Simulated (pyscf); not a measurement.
[HAl–Cl]• + H₂ -> H₂Al–Cl + H•, a hydrogen abstraction (doublet surface; H–H broken, Al–H formed). Single points on ωB97X-D3(BJ)/def2-SVP structures (PySCF, gas phase). Energies in kcal/mol from the separated reactants.

Small-basis levels: PySCF, no dispersion term, spherical d functions. AM1 to PM7: differences of heats of formation from MOPAC, which are fitted to 298 K values and so differ in kind from electronic energies by zero-point and thermal terms. GFN2-xTB: tblite, with a spin-polarisation term for open shells that plain GFN2-xTB lacks and that shifts the free H atom strongly, so plain GFN2-xTB gives other values. Open shells are spin-unrestricted. 

| level | barrier | reaction energy |
|---|---|---|
| HF/3-21G | 25.9 | +18.1 |
| SVWN5/6-31G* | 18.5 | +24.2 |
| BP86/6-31G* | 24.9 | +26.9 |
| PBE/6-31G* | 23.6 | +23.7 |
| B3LYP/STO-3G | 19.8 | +20.7 |
| B3LYP/LANL2DZ | 27.5 | +27.7 |
| M06-2X/6-31G* | 27.6 | +23.8 |
| B3LYP/6-311+G** | 24.2 | +24.6 |
| PBE/def2-SVP | 19.6 | +20.5 |
| B3LYP/def2-SVP | 20.7 | +21.1 |
| GFN2-xTB | -7.6 | -10.1 |
| AM1 | 27.1 | +29.8 |
| ωB97M-D3(BJ)/def2-TZVP | 23.0 | +19.6 |

Against the last row the barrier runs from -30.6 (GFN2-xTB) to +4.6 kcal/mol (M06-2X/6-31G*). At SVWN5/6-31G*, BP86/6-31G*, PBE/6-31G* (by only 0.1), B3LYP/STO-3G, B3LYP/LANL2DZ, B3LYP/6-311+G**, PBE/def2-SVP, B3LYP/def2-SVP, GFN2-xTB, AM1 this geometry lies under one side, so the entry may be no barrier of that level: it is a single point on another level's saddle. ωB97M-D3(BJ)/def2-TZVP has limits of its own. One saddle was located; it need not be the lowest between these sides. The angle at the transferred H is 178°.
